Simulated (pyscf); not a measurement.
HO–Si(OH)(F)–F (SMILES O[Si](O)(F)F) + H₂O (SMILES O) → H₂O (SMILES O) + HO–Si(OH)(F)–F (SMILES O[Si](O)(F)F) (four-centre exchange; singlet surface; O–Si, H–O broken, H–O, O–Si formed). PySCF, gas phase, ωB97X-D3(BJ)/def2-SVP geometries. Energies in kcal/mol from the separated reactants.

| level | barrier | reaction energy |
|---|---|---|
| PBE/def2-TZVP | 16.1 | 0.0 |
| B3LYP-D3(BJ)/def2-TZVP | (withheld) | 0.0 |
| PBE0-D3(BJ)/def2-TZVP | 17.0 | 0.0 |
| M06-2X/def2-TZVP | 17.7 | 0.0 |
| ωB97M-D3(BJ)/def2-TZVP | (withheld) | 0.0 |
| HF/def2-TZVP | 36.6 | 0.0 |

Question: Complete the blanks.

Answer: 
- B3LYP-D3(BJ)/def2-TZVP, barrier: 20.0
- ωB97M-D3(BJ)/def2-TZVP, barrier: 19.0

The functionals in the table span 3.9 kcal/mol in this barrier, from PBE to B3LYP-D3(BJ). On the reactant side the descent ends in a bound adduct, 8.5 kcal/mol under the separated species and 27.5 kcal/mol under the saddle at ωB97X-D3(BJ)/def2-TZVP. On the product side the descent ends in a bound adduct (not fully relaxed), 8.5 kcal/mol under the separated species and 27.5 kcal/mol under the saddle at ωB97X-D3(BJ)/def2-TZVP. This is the saddle that the search found; another between the same sides may lie lower.
